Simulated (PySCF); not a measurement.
# C2H6O (dimethyl ether): levels of theory compared

Wanted: a comparison of 6 runs (HF/STO-3G, HF/3-21G, B3LYP/6-31G*, B2PLYP/cc-pVDZ, wB97M-V/cc-pVDZ, SCS-MP2/cc-pVDZ) of C2H6O (dimethyl ether). Input form: a Python script.

Program for the calculation: PySCF 2.14.0.

1 further run of the same task is left out (set aside as unsound or not needed).

## 1. Starting point

C2H6O has 9 atoms, charge 0, and is taken as a singlet. As SMILES, `COC`. The C1–H6 distance was set to 1.980 Å, away from the relaxed value. At this shape a bond of the SMILES string is far longer than usual.

Bond lengths: C1–O2 1.399 Å, O2–C3 1.399 Å, C1–H4 1.100 Å, C1–H5 1.090 Å, C3–H7 1.100 Å, C3–H8 1.090 Å, C3–H9 1.100 Å. Angles: C1–O2–C3 112.1°, O2–C1–H4 111.6°, O2–C1–H5 107.7°, O2–C3–H7 111.6°, O2–C3–H8 107.7°, O2–C3–H9 111.6°, H4–C1–H5 108.9°, H7–C3–H8 108.9°, H7–C3–H9 108.2°, H8–C3–H9 108.9°.

## 2. The energy at HF/STO-3G (run 1)

job.py

```python
from pyscf import gto, scf

system = gto.M(
    atom='''
C     -0.493400     0.309118    -1.316157
O      0.483170    -0.691382    -1.266807
C      0.398840    -1.451162    -0.095167
H     -1.507860    -0.114552    -1.289017
H     -0.363340     0.853568    -2.251817
H     -0.312930     1.577090     0.193180
H     -0.573700    -1.957552    -0.010917
H      1.186710    -2.204022    -0.130737
H      0.540830    -0.829532     0.800813
''',
    spin=0,
    max_memory=1860,
    verbose=3,
    basis='sto-3g',
)

mf = scf.RHF(system)
mf.conv_tol = 1e-10
mf.kernel()
if not mf.converged:
    mf = mf.newton().run(mf.mo_coeff, mf.mo_occ)

e_tot = mf.e_tot
print('E = %.10f Eh' % e_tot)
```

Launch:

```
$ OMP_NUM_THREADS=1 python job.py
```

Output:

```text
converged SCF energy = -151.920786577786
E = -151.9207865778 Eh
```

It took 0.68 s on 1 thread of Arm Neoverse V1, shared host; peak memory 0.099 GiB.

## 3. The energy at HF/3-21G (run 2)

calc.py

```python
from pyscf import gto

mol = gto.M(
    atom=[
    ('C', (-0.493400, 0.309118, -1.316157)),
    ('O', (0.483170, -0.691382, -1.266807)),
    ('C', (0.398840, -1.451162, -0.095167)),
    ('H', (-1.507860, -0.114552, -1.289017)),
    ('H', (-0.363340, 0.853568, -2.251817)),
    ('H', (-0.312930, 1.577090, 0.193180)),
    ('H', (-0.573700, -1.957552, -0.010917)),
    ('H', (1.186710, -2.204022, -0.130737)),
    ('H', (0.540830, -0.829532, 0.800813)),
],
    basis='3-21g',
    verbose=3,
    max_memory=1860,
)

mf = mol.RHF()
mf.conv_tol = 1e-10
mf.kernel()
if not mf.converged:
    mf = mf.newton().run(mf.mo_coeff, mf.mo_occ)

e_tot = mf.e_tot
print('E(%s) = %.9f' % ('HF', e_tot))
```

Launch:

```
$ OMP_NUM_THREADS=1 python calc.py
```

Output:

```text
converged SCF energy = -153.073108918007
E(HF) = -153.073108918
```

Run time: 0.85 s. Hardware: 1 thread of Arm Neoverse V1, shared host; peak memory 0.12 GiB.

Runs 3 to 5 aren't shown in full; the table further down has their settings and results.

## 4. A single-point energy at SCS-MP2/cc-pVDZ (run 6)

input.py

```python
from pyscf import gto, mp

mol = gto.M(
    atom='''
C       -0.493400       0.309118      -1.316157
O        0.483170      -0.691382      -1.266807
C        0.398840      -1.451162      -0.095167
H       -1.507860      -0.114552      -1.289017
H       -0.363340       0.853568      -2.251817
H       -0.312930       1.577090       0.193180
H       -0.573700      -1.957552      -0.010917
H        1.186710      -2.204022      -0.130737
H        0.540830      -0.829532       0.800813
''',
    spin=0,
    charge=0,
    max_memory=1860,
    verbose=4,
    basis='cc-pvdz',
)

myscf = mol.RHF()
myscf.conv_tol = 1e-10
myscf.kernel()
if not myscf.converged:
    myscf = myscf.newton().run(myscf.mo_coeff, myscf.mo_occ)

pt = mp.MP2(myscf, frozen=3).run()
e_final = myscf.e_tot + 1.2 * pt.e_corr_os + pt.e_corr_ss / 3
print('E(%s) = %.9f' % ('SCS-MP2', e_final))
```

Launch:

```
$ OMP_NUM_THREADS=1 python input.py
```

Output:

```text
PySCF version 2.14.0

[... 65 lines left out ...]
converged SCF energy = -153.94069666134
[... 1 line left out ...]
******** <class 'pyscf.mp.mp2.RMP2'> ********
nocc = 10, nmo = 69
frozen orbitals 3
E(RMP2) = -154.435132132119  E_corr = -0.494435470779013
E(SCS-RMP2) = -154.436248031694  E_corr = -0.495551370353586
E_corr(same-spin) = -0.112812916824495
E_corr(oppo-spin) = -0.381622553954517
E(SCS-MP2) = -154.436248032
```

Wall time 1.5 s (1 thread of Arm Neoverse V1, shared host); peak memory 0.16 GiB.

## 5. Overview of the runs

```csv
run,level,integration grid,frozen core orbitals,energy (Eh),dipole moment (D) of the reference,HOMO energy (eV),LUMO energy (eV),wall time
1,HF/STO-3G,–,–,-151.920787,1.09,-7.20,5.83,0.68 s
2,HF/3-21G,–,–,-153.073109,1.65,-9.52,2.88,0.85 s
3,B3LYP/6-31G* (spherical functions),5,–,-154.909491,1.49,-6.70,-1.27,11 s
4,B2PLYP/cc-pVDZ,5,3,-154.747260,1.54,-8.03,0.05,14 s
5,wB97M-V/cc-pVDZ,5,–,-154.826738,1.44,-9.08,0.82,77 s
6,SCS-MP2/cc-pVDZ,–,3,-154.436248,1.69,-9.70,2.36,1.5 s
```

## 6. What came out

```
                                          quantity          value
                               run 6: total energy  -154.43625 Eh
       run 6: dipole moment (Hartree–Fock density)         1.69 D
        run 6: HOMO energy (Hartree–Fock orbitals)       -9.70 eV
        run 6: LUMO energy (Hartree–Fock orbitals)        2.36 eV
      run 6: HOMO–LUMO gap (Hartree–Fock orbitals)       12.07 eV
run 6: correlation energy (3 core orbitals frozen)     -495.6 mEh
```

What this shows: Over runs 1, 2, 3, 4, 5 the dipole moment (its size) runs from 1.09 D (HF/STO-3G) to 1.65 D (HF/3-21G). Over runs 1, 2, 3, 4, 5 the HOMO–LUMO gap runs from 5.43 eV (B3LYP/6-31G*) to 13.03 eV (HF/STO-3G). The two ends differ in method and basis. Totals of different functionals can't be ranked against each other. In run 1 the basis is minimal, so the values are rough. In runs 1, 2, 3, 4, 5, 6 a closed-shell determinant meets a far-stretched bond, which it describes badly. All runs together took 1.7 min, the longest 77 s.
